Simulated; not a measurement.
Input (HF/def2-TZVP):

Input:
```yaml
crystal:
  periodic: [false, false, false]
  atoms:
    - {symbol: C, position_ang: [-0.00105023, -0.00044593, 0.21807837]}
    - {symbol: C, position_ang: [-0.00682676, -0.00289863, 1.41756777]}
    - {symbol: C, position_ang: [0.00595226, 0.00252732, -1.23597935]}
    - {symbol: H, position_ang: [-0.01194066, -0.00506999, 2.47946412]}
    - {symbol: H, position_ang: [0.01516829, 1.02317495, -1.62370089]}
    - {symbol: H, position_ang: [0.88736845, -0.51296496, -1.62264162]}
    - {symbol: H, position_ang: [-0.87904773, -0.50023658, -1.63112234]}
basis:
  gaussian:
    orbitals: def2-TZVP
hamiltonian:
  xc: {name: HF}
relax: {f_tol: 0.003, max_steps: 100}
```

End of the output:

```
mean field: 0.21 GiB planned
mean field evaluation 32: about -3154.1187 eV, gradient 5.9e-1 eV
mean field -3154.11919990 eV, -115.9117426575 hartree, gradient 2.2e-5 eV, S^2 0.000000; 0 other end points of the search recorded, 0 dependent functions left out
the calculation of the forces begins
reference -3154.11919990 eV, -115.9117426575 hartree; 11, 11 occupied and 106, 106 virtual orbitals, 875 factors
relax step   4: F+E_penalty+E_count = -3154.11919990 eV  Δ(F+E_penalty+E_count) = -9.601e-5 eV  max|allowed force component| = 2.121e-2 eV/Å  Δτ_max = 0.0015 Å  (32 SCF iters, accepted)
these checks for a lower state are left out or cut short: starts, cluster_reference, orbital_swaps, neighbouring_geometries, increment
integrals: 0.03 GiB planned
875 factors; their error is unknown
mean field: 0.21 GiB planned
mean field -3154.11920545 eV, -115.9117428615 hartree, gradient 2.2e-5 eV, S^2 0.000000; 0 other end points of the search recorded, 0 dependent functions left out
the calculation of the forces begins
reference -3154.11920545 eV, -115.9117428615 hartree; 11, 11 occupied and 106, 106 virtual orbitals, 875 factors
relax step   5: F+E_penalty+E_count = -3154.11920545 eV  Δ(F+E_penalty+E_count) = -5.551e-6 eV  max|allowed force component| = 1.795e-3 eV/Å  Δτ_max = 0.0003 Å  (33 SCF iters, accepted)
integrals: 0.03 GiB planned
875 factors; their error is unknown
mean field: 0.21 GiB planned
mean field evaluation 64: about -3154.1192 eV, gradient 2.2e-5 eV
mean field -3154.11920545 eV, -115.9117428615 hartree, gradient 2.2e-5 eV, S^2 0.000000; 1 other end points of the search recorded, 0 dependent functions left out
the calculation of the forces begins
reference -3154.11920545 eV, -115.9117428615 hartree; 11, 11 occupied and 106, 106 virtual orbitals, 875 factors
Total energy: -3154.11920545 eV, -115.9117428615 hartree
Atom 0 at    -0.001083    -0.000460     0.224936 Å, force    -0.000008    -0.000003     0.001607 eV/Å
Atom 1 at    -0.006775    -0.002877     1.406845 Å, force     0.000009     0.000004    -0.001795 eV/Å
Atom 2 at     0.005968     0.002534    -1.239348 Å, force     0.000000     0.000000    -0.000002 eV/Å
Atom 3 at    -0.011853    -0.005033     2.461333 Å, force    -0.000003    -0.000001     0.000606 eV/Å
Atom 4 at     0.015089     1.017790    -1.615257 Å, force     0.000003     0.000368    -0.000138 eV/Å
Atom 5 at     0.882698    -0.510265    -1.614203 Å, force     0.000318    -0.000186    -0.000138 eV/Å
Atom 6 at    -0.874420    -0.497603    -1.622639 Å, force    -0.000319    -0.000181    -0.000141 eV/Å
Dipole moment:     0.000772     0.000328    -0.160316 e Å
```
